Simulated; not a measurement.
# CH2O + H2S: molecular dynamics, part 2 of 2

Purpose: to follow the two partners and see whether they stay together, part or react. The start is relaxed first. Runs: 400 steps of 0.5 fs at constant energy, with velocities drawn for 50 K; 400 steps of 0.25 fs under a Langevin thermostat at 400 K. SMILES of the start: S.C=O.

RKS PBE/STO-3G. The steps go on from the part before.

**8. Frames from the trajectory**

Extended XYZ, with forces in eV/Å:

```xyz
7
time_fs=25.0 T=25 dE=0.0164
S    -0.445    0.784   -2.090   -0.139    0.069   -0.139
H     0.219   -0.030   -2.962    0.042   -0.033    0.078
H     0.197    0.224   -0.998    0.063    0.029    0.008
C     0.002   -0.225    1.453   -0.306    0.190    0.178
O     0.896   -0.194    0.564    0.345   -0.116   -0.269
H     0.251   -0.343    2.550   -0.106   -0.062    0.018
H    -1.101   -0.097    1.216    0.102   -0.075    0.126
7
time_fs=50.0 T=17 dE=0.0216
S    -0.453    0.780   -2.080   -0.105    0.112   -0.136
H     0.360    0.057   -2.907    0.027   -0.016    0.071
H     0.244    0.362   -0.960    0.046   -0.143   -0.018
C    -0.009   -0.203    1.430    0.174    0.126    0.114
O     0.910   -0.222    0.561    0.183    0.027   -0.105
H     0.218   -0.203    2.539   -0.144   -0.101   -0.024
H    -1.100   -0.146    1.153   -0.180   -0.005    0.098
7
time_fs=75.0 T=28 dE=0.0145
S    -0.460    0.778   -2.084   -0.127    0.043   -0.085
H     0.462    0.170   -2.886    0.024   -0.019    0.044
H     0.143    0.269   -0.948    0.191   -0.021   -0.023
C    -0.011   -0.188    1.422   -0.076   -0.041   -0.107
O     0.930   -0.232    0.575   -0.117    0.042   -0.017
H     0.155   -0.335    2.526    0.034   -0.022    0.136
H    -1.092   -0.005    1.132    0.071    0.017    0.052
7
time_fs=100.0 T=27 dE=0.0150
S    -0.464    0.768   -2.090   -0.160    0.117   -0.070
H     0.475    0.352   -2.990    0.092   -0.048    0.084
H     0.304    0.365   -1.011    0.032   -0.074    0.013
C    -0.006   -0.183    1.441   -0.030   -0.232    0.057
O     0.922   -0.231    0.579   -0.164    0.077    0.179
H     0.107   -0.576    2.501    0.125    0.094   -0.159
H    -1.047    0.213    1.229    0.106    0.065   -0.103
7
time_fs=125.0 T=29 dE=0.0136
S    -0.467    0.763   -2.102   -0.063    0.053   -0.053
H     0.608    0.467   -2.889    0.027   -0.013    0.032
H     0.221    0.384   -0.962    0.066   -0.027    0.024
C     0.004   -0.183    1.460    0.242   -0.139   -0.234
O     0.916   -0.230    0.575   -0.406    0.055    0.298
H     0.076   -0.733    2.445    0.108    0.026    0.023
H    -0.967    0.383    1.334    0.026    0.045   -0.089
7
time_fs=150.0 T=30 dE=0.0127
S    -0.466    0.760   -2.114    0.053    0.009   -0.023
H     0.732    0.588   -2.748   -0.036    0.022   -0.063
H     0.119    0.381   -0.919    0.040   -0.011    0.032
C     0.025   -0.187    1.487    0.062    0.099    0.012
O     0.889   -0.232    0.563   -0.093   -0.023   -0.053
H     0.161   -0.724    2.469    0.006   -0.051    0.117
H    -0.935    0.405    1.410   -0.032   -0.045   -0.021
7
time_fs=175.0 T=35 dE=0.0099
S    -0.459    0.760   -2.127    0.041    0.043   -0.083
H     0.729    0.780   -2.804   -0.030    0.004   -0.007
H     0.190    0.359   -0.971   -0.099   -0.028    0.043
C     0.054   -0.191    1.534   -0.036    0.112    0.449
O     0.839   -0.240    0.550    0.362   -0.096   -0.338
H     0.358   -0.577    2.559   -0.195    0.041   -0.129
H    -0.978    0.272    1.478   -0.043   -0.076    0.065
7
time_fs=200.0 T=37 dE=0.0086
S    -0.460    0.769   -2.155    0.133   -0.048    0.033
H     0.785    0.907   -2.702   -0.051    0.025   -0.054
H     0.108    0.251   -1.001   -0.126    0.038    0.043
C     0.080   -0.188    1.580   -0.102    0.111   -0.086
O     0.819   -0.262    0.559    0.184   -0.057   -0.193
H     0.481   -0.383    2.617   -0.116   -0.021    0.142
H    -1.019    0.090    1.525    0.078   -0.049    0.115
```

Reading of run 1. The temperature starts at 50 K and averages 30 K in the second half, where it ranges from 16 to 42 K. About half is expected from a start at a minimum: kinetic energy passes into potential energy until both shares match. The total energy strays from its start by at most 0.01 meV/atom, 0.2 % of the mean kinetic energy, so a step of 0.5 fs is short enough over this time. The bonds all hold. 

**9. Run 2**

400 steps of 0.25 fs under a Langevin thermostat at 400 K, from the relaxed start.

Input file input.yaml:

```yaml
crystal:
  periodic: [false, false, false]
  atoms:
    - { symbol: S, position_ang: [-0.448739, 0.790892, -2.117115] }
    - { symbol: H, position_ang: [0.182864, -0.186288, -2.833085] }
    - { symbol: H, position_ang: [0.189743, 0.379419, -0.957562] }
    - { symbol: C, position_ang: [0.011664, -0.246115, 1.482476] }
    - { symbol: O, position_ang: [0.898281, -0.184777, 0.581717] }
    - { symbol: H, position_ang: [0.243216, -0.556552, 2.545342] }
    - { symbol: H, position_ang: [-1.076929, 0.003522, 1.298327] }
basis:
  gaussian: { orbitals: STO-3G }
hamiltonian:
  xc: pbe
md:
  timestep: 0.25
  n_steps: 400
  ensemble: nvt_langevin
  temperature: 400.0
  initial_velocities: maxwell_boltzmann
  seed: 843862
  friction: 0.05
```

Launch:

```sh
dft run input.yaml --threads 1 --pin off --max-ram 2048MiB --backend cpu --events-out ev --progress --plain --runs-dir out
```

The program printed, shortened:

```text
Warning: RAYON_NUM_THREADS=1 ignored (pool sized by the plan → 1); use --threads N
[...]
Functional definition: PBE
[...]
308 factors; integrals over basis functions are off by at most 9.5e-6 eV
[...]
mean field -13812.49276842 eV, -507.5997467956 hartree, gradient 6.2e-6 eV, S^2 0.000000; 0 other end points of the search recorded, 0 dependent functions left out
[...]
reference -13812.49278636 eV, -507.5997474548 hartree; 17, 17 occupied and 6, 6 virtual orbitals, 308 factors
md step     0: t =     0.00 fs  T =   342.9 K  F+E_penalty+E_count = -13812.49276842 eV  E_kin = 0.310224 eV  (22 SCF iters)
[...]
md step    25: t =     6.25 fs  T =   165.8 K  F+E_penalty+E_count = -13812.42877853 eV  E_kin = 0.150044 eV  (20 SCF iters)
[...]
md step    50: t =    12.50 fs  T =   200.0 K  F+E_penalty+E_count = -13812.41659059 eV  E_kin = 0.180945 eV  (20 SCF iters)
[...]
md step    75: t =    18.75 fs  T =   323.1 K  F+E_penalty+E_count = -13812.42495284 eV  E_kin = 0.292383 eV  (26 SCF iters)
[...]
md step   100: t =    25.00 fs  T =   180.6 K  F+E_penalty+E_count = -13812.37011295 eV  E_kin = 0.163391 eV  (20 SCF iters)
md step   101: t =    25.25 fs  T =   187.0 K  F+E_penalty+E_count = -13812.36480569 eV  E_kin = 0.169174 eV  (19 SCF iters)
```

**10. The log goes on: dynamics from the start**

The log, continued, shortened:

```text
md step   102: t =    25.50 fs  T =   188.7 K  F+E_penalty+E_count = -13812.36226103 eV  E_kin = 0.170735 eV  (19 SCF iters)
[...]
md step   134: t =    33.50 fs  T =   338.2 K  F+E_penalty+E_count = -13812.40542237 eV  E_kin = 0.305968 eV  (19 SCF iters)
[...]
md step   166: t =    41.50 fs  T =   274.7 K  F+E_penalty+E_count = -13812.34630334 eV  E_kin = 0.248543 eV  (19 SCF iters)
[...]
md step   198: t =    49.50 fs  T =   500.7 K  F+E_penalty+E_count = -13812.35753625 eV  E_kin = 0.453026 eV  (26 SCF iters)
[...]
md step   229: t =    57.25 fs  T =   408.9 K  F+E_penalty+E_count = -13812.32049088 eV  E_kin = 0.369964 eV  (19 SCF iters)
md step   230: t =    57.50 fs  T =   440.6 K  F+E_penalty+E_count = -13812.32893365 eV  E_kin = 0.398622 eV  (19 SCF iters)
```

**11. More of the same log: dynamics from the start**

The log, continued, shortened:

```text
md step   231: t =    57.75 fs  T =   407.8 K  F+E_penalty+E_count = -13812.33827228 eV  E_kin = 0.368945 eV  (19 SCF iters)
[...]
md step   257: t =    64.25 fs  T =   331.0 K  F+E_penalty+E_count = -13812.26672251 eV  E_kin = 0.299519 eV  (26 SCF iters)
[...]
md step   283: t =    70.75 fs  T =   384.0 K  F+E_penalty+E_count = -13812.38227383 eV  E_kin = 0.347491 eV  (26 SCF iters)
[...]
md step   309: t =    77.25 fs  T =   194.5 K  F+E_penalty+E_count = -13812.36941478 eV  E_kin = 0.175964 eV  (19 SCF iters)
[...]
md step   399: t =    99.75 fs  T =   503.8 K  F+E_penalty+E_count = -13812.36588725 eV  E_kin = 0.455889 eV  (20 SCF iters)
[...]
md step   400: t =   100.00 fs  T =   518.4 K  F+E_penalty+E_count = -13812.36405214 eV  E_kin = 0.469018 eV  (35 SCF iters)
Total energy: -13812.36407038 eV, -507.5950172298 hartree
Atom 0 at    -0.513167     0.422192    -2.234154 Å, force     0.283362    -0.098387    -0.125453 eV/Å
Atom 1 at     0.353666    -0.431821    -2.905411 Å, force    -0.285868     0.369925     0.605994 eV/Å
Atom 2 at     0.092592     0.237034    -0.976072 Å, force    -0.133317    -0.347613    -0.828589 eV/Å
Atom 3 at    -0.159269    -0.125546     1.417883 Å, force     0.243800    -0.318349     1.457173 eV/Å
Atom 4 at     0.671929    -0.350008     0.491331 Å, force    -0.108096     0.252224     0.001978 eV/Å
Atom 5 at     0.198099     0.002636     2.513380 Å, force    -0.320306    -0.003112    -0.784227 eV/Å
Atom 6 at    -1.295389    -0.116714     1.323745 Å, force     0.320426     0.145312    -0.326876 eV/Å
Dipole moment:     0.014648    -0.114074     0.537015 e Å
```

Wall time 4.9 min (1 thread of Arm Neoverse V1, shared host); peak memory 0.08 GiB.

**12. What the atoms did**

The trajectory, every 29 steps (energies from step 0):

| time (fs) | T (K) | potential energy change (meV/atom) | closest contact of the partners (Å) |
| --- | --- | --- | --- |
| 0.0 | 343 | 0.0 | 1.79 |
| 7.2 | 150 | 8.3 | 1.83 |
| 14.5 | 168 | 16.6 | 1.77 |
| 21.8 | 171 | 10.1 | 1.89 |
| 29.0 | 305 | 13.4 | 1.93 |
| 36.2 | 246 | 22.0 | 1.99 |
| 43.5 | 429 | 11.1 | 1.95 |
| 50.8 | 426 | 29.9 | 1.94 |
| 58.0 | 367 | 20.8 | 1.93 |
| 65.2 | 415 | 31.7 | 1.90 |
| 72.5 | 294 | 20.4 | 1.87 |
| 79.8 | 347 | 10.6 | 1.81 |
| 87.0 | 356 | 18.3 | 1.78 |
| 94.2 | 440 | 26.7 | 1.74 |
| 100.0 | 518 | 18.4 | 1.68 |

time (fs), T (K) and a bar:
```
      0.0        343 ##############
      4.2        149 
      8.8        175 ##
     13.0        164 #
     17.5        265 ########
     21.8        171 ##
     26.0        249 #######
     30.5        378 ################
     34.8        313 ############
     39.2        227 ######
     43.5        429 ####################
     47.8        430 ####################
     52.2        345 ##############
     56.5        354 ###############
     60.8        570 ##############################
     65.2        415 ###################
     69.5        460 ######################
     74.0        187 ###
     78.2        253 #######
     82.5        270 #########
     87.0        356 ###############
     91.2        474 #######################
     95.8        395 ##################
    100.0        518 ##########################
```

**13. Positions and forces**

Positions (Å) and forces (eV/Å):

```xyz
7
time_fs=12.5 T=200 dE=0.0762
S    -0.434    0.778   -2.138    0.738   -0.851    1.138
H     0.054   -0.320   -2.796   -0.126    0.144   -0.186
H     0.171    0.252   -0.941   -0.562    0.728   -0.894
C     0.014   -0.197    1.519    0.919    0.311    0.285
O     0.895   -0.231    0.603   -0.545   -0.082   -0.168
H     0.315   -0.425    2.586   -0.284   -0.132    0.045
H    -1.048    0.157    1.394   -0.140   -0.119   -0.220
7
time_fs=25.0 T=181 dE=0.1227
S    -0.442    0.726   -2.139    0.302    0.350    0.710
H    -0.105   -0.396   -2.827    0.223   -0.272    0.077
H     0.399    0.424   -1.043   -0.607   -0.154   -0.706
C     0.064   -0.210    1.524   -2.644    0.333    0.858
O     0.898   -0.302    0.613    1.829   -0.149   -1.190
H     0.243   -0.464    2.623    0.107    0.084   -0.306
H    -1.029    0.114    1.277    0.790   -0.192    0.556
7
time_fs=37.5 T=199 dE=0.1620
S    -0.459    0.651   -2.182    0.572   -0.603    0.196
H    -0.026   -0.537   -2.714   -0.327    0.162   -0.380
H     0.366    0.326   -1.120   -0.246    0.354    0.357
C    -0.010   -0.261    1.526    0.546    0.346    0.996
O     0.921   -0.359    0.672   -0.779    0.144   -0.565
H     0.279   -0.409    2.629   -0.661   -0.030   -0.345
H    -1.112    0.067    1.365    0.896   -0.372   -0.259
7
time_fs=50.0 T=473 dE=0.1598
S    -0.528    0.577   -2.171   -0.218    0.233   -0.201
H    -0.104   -0.545   -2.853    0.105    0.167    0.622
H     0.041    0.256   -0.949    0.246   -0.509   -0.311
C    -0.025   -0.259    1.571   -0.105   -0.321   -0.711
O     0.860   -0.391    0.680    0.499    0.114    0.196
H     0.056   -0.392    2.672    0.771   -0.105    0.648
H    -1.065   -0.062    1.281   -1.298    0.421   -0.242
7
time_fs=62.5 T=366 dE=0.2180
S    -0.588    0.519   -2.154    0.504   -0.937   -0.196
H    -0.016   -0.624   -2.684   -0.418    0.517   -0.411
H    -0.021    0.068   -0.991    0.008    0.353    0.734
C    -0.061   -0.214    1.601    1.666    0.876   -0.857
O     0.787   -0.439    0.673   -0.887   -0.202    0.354
H     0.243   -0.037    2.650    0.415   -0.453    0.972
H    -1.096    0.124    1.453   -1.289   -0.154   -0.595
7
time_fs=75.0 T=245 dE=0.1078
S    -0.601    0.512   -2.152   -0.279    0.361   -0.101
H    -0.044   -0.529   -2.846    0.114   -0.051    0.420
H    -0.119    0.128   -0.910    0.255   -0.440   -0.323
C    -0.082   -0.074    1.591    1.454   -0.644    0.112
O     0.695   -0.437    0.646   -0.814    0.475    0.109
H     0.372    0.168    2.610   -0.544    0.087   -0.177
H    -1.205   -0.065    1.524   -0.186    0.212   -0.040
7
time_fs=87.5 T=421 dE=0.1143
S    -0.563    0.484   -2.194    0.540   -0.745   -0.186
H     0.081   -0.558   -2.836   -0.373    0.459   -0.137
H     0.036    0.015   -1.038   -0.239    0.266    0.270
C    -0.100   -0.091    1.538   -1.109    0.593   -0.217
O     0.665   -0.391    0.572   -0.194   -0.017    0.461
H     0.242    0.311    2.534    0.489   -0.233    0.129
H    -1.260   -0.054    1.492    0.886   -0.324   -0.320
7
time_fs=100.0 T=518 dE=0.1287
S    -0.513    0.422   -2.234    0.283   -0.098   -0.126
H     0.354   -0.432   -2.905   -0.286    0.370    0.606
H     0.093    0.237   -0.976   -0.133   -0.348   -0.829
C    -0.159   -0.126    1.418    0.244   -0.318    1.457
O     0.672   -0.350    0.491   -0.108    0.252    0.002
H     0.198    0.003    2.513   -0.320   -0.003   -0.784
H    -1.295   -0.117    1.324    0.320    0.145   -0.327
```

On run 2: Against a set 400 K the second half averages 373 K with a spread of 95 K. No bond forms or breaks. The partners' closest contact goes from 1.79 to 1.68 Å: they stay in touch over this short run.

**14. Summary of results**

What follows sums up all 2 parts.

| quantity | value |
| --- | --- |
| relaxation of the start | 14 moves, 0.385 eV lower |
| run 1: length | 400 steps of 0.5 fs |
| run 1: temperature, first and last step | 50 and 37 K |
| run 1: temperature, second half | mean 30 K, from 16 to 42 K |
| run 1: potential energy, second half | +2 meV/atom from this run's first step |
| run 1: largest change of the total energy | 0.01 meV/atom |
| run 1: bonds formed or broken | 0 |
| run 2: length | 400 steps of 0.25 fs |
| run 2: temperature, first and last step | 343 and 518 K |
| run 2: temperature, second half | mean 373 K, from 162 to 608 K |
| run 2: potential energy, second half | +21 meV/atom from this run's first step |
| run 2: bonds formed or broken | 0 |

In words: Mean temperatures of the second halves: 30 K, 373 K. No bond formed or broke in any run. In the last run: the partners' closest contact goes from 1.79 to 1.68 Å: they stay in touch over this short run. Averages from a run of 100 fs with 7 atoms are rough. The nuclei move classically, without zero-point motion, which matters most for hydrogen. The basis is very small, so the numbers are rough.
